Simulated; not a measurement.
Program: an electronic-structure code.

Input file:

```yaml
crystal:
  periodic: [false, false, false]
  atoms:
    - { symbol: "N", position_ang: [0.001085, -0.01407, -0.731103] }
    - { symbol: H, position_ang: [-0.187399, 0.908784, -1.194435] }
    - { symbol: H, position_ang: [0.883982, -0.391209, -1.134107] }
    - { symbol: H, position_ang: [-0.788542, -0.560977, -1.114195] }
    - { symbol: Cl, position_ang: [0.018177, 0.047431, 2.528149] }
    - { symbol: H, position_ang: [-0.015647, 0.032382, 1.190295] }
magnetization:
  spin_polarized: true
basis:
  gaussian: { orbitals: def2-SVP }
hamiltonian:
  xc: b3lyp
  dispersion: d4
md:
  timestep: 3.0
  n_steps: 25
  ensemble: nve
  temperature: 1500.0
  initial_velocities: maxwell_boltzmann
  seed: 97605
  temperature_schedule: [{ n_steps: 10, end_temperature: 100.0 }]
```

Run as:

```bash
$ dft run input.yaml --threads 1 --pin off --max-ram 2048MiB --backend cpu --events-out ev --progress --plain --runs-dir out
```

Problem. What happens when this is run?

Solution. The input was rejected before any iteration.

```
Error: invalid value for `md.temperature_schedule`: only applies to ensemble: nvt_langevin, nvt_nose_hoover or npt_langevin, whose set-point it moves — drop it or switch ensemble
```

The B3LYP-D4/def2-SVP dynamics run behind this (6 atoms in its input) lasted 0.02 s of wall time on one thread of Intel Xeon Platinum 8488C (Sapphire Rapids). The host was shared with other jobs. The program was a development build.
